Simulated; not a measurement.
A run for the program: R-wB97M-V/def2-TZVPPD on C2H2 (SMILES C#C) with ghost functions, monomers drawn apart or pushed together. Files ending in .json are basis or fitting sets from the Basis Set Exchange.

Input:
```yaml
crystal:
  periodic: [false, false, false]
  atoms:
    - {symbol: C, position_ang: [-0.14618371, -0.07036537, 0.10699176]}
    - {symbol: C, position_ang: [-1.21301724, -0.45623640, 0.49119218]}
    - {symbol: H, position_ang: [0.79929858, 0.27475184, -0.23652687]}
    - {symbol: H, position_ang: [-2.16260394, -0.79545715, 0.82920939]}
basis:
  gaussian:
    orbitals: def2-TZVPPD.json
    ghost_atoms:
      - {symbol: O, position_ang: [0.52978626, -0.96267746, 2.97114501]}
      - {symbol: Si, position_ang: [0.34396934, 0.41645742, 3.85497962]}
      - {symbol: H, position_ang: [0.20063403, -0.94519446, 2.06411419]}
      - {symbol: H, position_ang: [1.05454200, 1.56725887, 3.24121691]}
      - {symbol: H, position_ang: [0.91700722, 0.13557762, 5.18713936]}
      - {symbol: H, position_ang: [-1.08547795, 0.79343993, 3.99839109]}
hamiltonian:
  xc: {name: wB97M-V}
scf: {lower_state_search: off}
```

Output:

```
WARN dft: RAYON_NUM_THREADS=1 ignored (pool sized by the plan → 1); use --threads N
Functional definition: wB97M-V
these checks for a lower state are left out or cut short: stability, starts, cluster_reference, orbital_swaps, neighbouring_geometries, increment
integrals: 0.24 GiB planned
1158 factors; their error is unknown
integrals: 0.28 GiB planned
361 factors; integrals over basis functions are off by at most 3.0e-5 eV
mean field: 1.78 GiB planned
mean field evaluation 1: about -2101.8155 eV, gradient 3.2e1 eV
mean field evaluation 2: about -2103.2926 eV, gradient 1.9e1 eV
mean field evaluation 4: about -2104.1379 eV, gradient 6.2e-2 eV
mean field evaluation 8: about -2104.1350 eV, gradient 8.7e-4 eV
mean field -2104.13497602 eV, -77.3255341347 hartree, gradient 2.5e-6 eV, S^2 0.000000; 0 other end points of the search recorded, 0 dependent functions left out
reference -2104.13502520 eV, -77.3255359423 hartree; 7, 7 occupied and 257, 257 virtual orbitals, 1158 factors
Total energy: -2104.13502520 eV, -77.3255359423 hartree
Checks for a lower state left out: stability, starts, cluster_reference, orbital_swaps, neighbouring_geometries, increment
```

The calculation finished and met its thresholds.

Cost: roughly 6 core-seconds.
